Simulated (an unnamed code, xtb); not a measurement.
Breaking the C1–H2 bond in CH3 (SMILES [CH3]) (multiplicity 2 held, fragments rigid). Energies count from the point at 1.079 Å.
Geometry at that point (charge 0, multiplicity 2):
```
atom    x (Å)    y (Å)    z (Å)
----  -------  -------  -------
C      0.0000   0.0000   0.0000
H      1.0691  -0.1456  -0.0023
H     -0.6606  -0.8531   0.0045
H     -0.4085   0.9987  -0.0022
```

| level | energy at R = 3.453 Å (eV) | cost |
|---|---|---|
| GFN2-xTB | 5.567 | - |
| RO-HF/cc-pVDZ | 8.924 | - |
| U-HF/cc-pVDZ | 3.804 | - |
| RO-MP2/cc-pVDZ | 6.830 | - |
| U-MP2/cc-pVDZ | 4.724 | - |
| RO-SCS-MP2/cc-pVDZ | 6.439 | - |
| U-SCS-MP2/cc-pVDZ | 4.827 | - |
| U-CCSD/cc-pVDZ | 4.802 | - |
| U-CCSD(T)/cc-pVDZ | 4.825 | - |
| CASSCF(3,3)/cc-pVDZ | 4.245 | - |
| SC-NEVPT2 on CASSCF(3,3)/cc-pVDZ | 4.757 | ×1 |
| FIC-NEVPT4(SD) on CASSCF(3,3)/cc-pVDZ | 4.797 | ×2 |
| FIC-MRCISD on CASSCF(3,3)/cc-pVDZ | 4.768 | - |
| FIC-MRCISD+Q on CASSCF(3,3)/cc-pVDZ | 4.807 | ×2 |

The rows run from 3.804 (U-HF/cc-pVDZ) to 8.924 eV (RO-HF/cc-pVDZ). In cc-pVDZ the value moves U-HF 3.804, U-MP2 4.724, U-CCSD 4.802, U-CCSD(T) 4.825, a shift of 1.021 from U-HF to U-CCSD(T).

Restricted levels (R-, RO-) in cc, def2 and unpolarised 6-31G sets keep to the state of the molecule at rest. U- levels take the lowest unrestricted solution at each point, which mixes spins at long bonds. Active spaces are followed from a long bond inwards. Levels need not reach the same state.

Frozen-core correlation.

Doubts at one or more of the structures used: a restricted determinant that unrestricted orbitals would lower (RO-HF/cc-pVDZ, RO-MP2/cc-pVDZ, RO-SCS-MP2/cc-pVDZ); a spin-contaminated determinant (U-HF/cc-pVDZ, U-MP2/cc-pVDZ, U-SCS-MP2/cc-pVDZ, U-CCSD/cc-pVDZ, U-CCSD(T)/cc-pVDZ).

Programs: unnamed code (Gaussian orbitals); xtb for the GFN methods. Each number belongs to the level named beside it. The GFN methods have no spin term and hold the electronic entropy of 300 K.

Costs are rough ratios of core time to SC-NEVPT2 on CASSCF(3,3)/cc-pVDZ (about 0.5 s over the structures, on one shared machine); a dash marks a level with no comparable run of its own.

The unnamed code is a program for electronic structure.
